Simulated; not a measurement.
Input file:

```yaml
crystal:
  periodic: [false, false, false]
  atoms:
    - {symbol: Ag, position_ang: [0.000000, 0.000000, 0.000000]}
    - {symbol: O, position_ang: [0.000000, 0.000000, 1.957400]}
basis:
  gaussian: {orbitals: def2-SVP, fitting: {mean_field: def2-universal-jkfit}}
total_charge: 1
magnetization: {spin_polarized: false, initial_magnetization: 2}
correlation: {method: sc_nevpt2, electrons: outside_noble_gas, active_space: {window: {electrons: 2, orbitals: 1}}}
scf: {lower_state_search: light}
```

```sh
$ dft run in.yaml --threads 1 --pin off --events-out ev --progress --plain --max-ram 2393MiB
```

Question: One thing in this input was set wrong on purpose, beside settings that are merely unusual. What is the gravest fault, and what does the program do?

Answer: Impossible active window. How the run ends: stopped by an error.
```
332 factors; integrals over basis functions are off by at most 9.7e-2 eV
mean field evaluation 1: about -5997.6128 eV, gradient 3.8e1 eV
mean field evaluation 2: about -5999.7877 eV, gradient 2.3e1 eV
mean field evaluation 4: about -6001.2560 eV, gradient 1.3e0 eV
mean field evaluation 8: about -5994.8482 eV, gradient 3.9e1 eV
mean field evaluation 16: about -5994.5579 eV, gradient 8.0e0 eV
mean field evaluation 32: about -5995.2303 eV, gradient 2.4e0 eV
mean field evaluation 64: about -6000.8537 eV, gradient 1.7e-3 eV
mean field -6001.26635070 eV, -220.5424705838 hartree, gradient 9.2e-7 eV, S^2 2.000000; 11 other end points of the search recorded, 0 dependent functions left out
reference -6001.26635070 eV, -220.5424705838 hartree; 14, 12 occupied and 31, 33 virtual orbitals, 332 factors
Error: 2 electrons in 1 orbitals form no window around the highest filled level of the reference
```

Cost: the calculation behind this (2 atoms in its input) lasted 3.4 s of wall time on one thread of AMD EPYC. The host was shared, and the program was a development build.
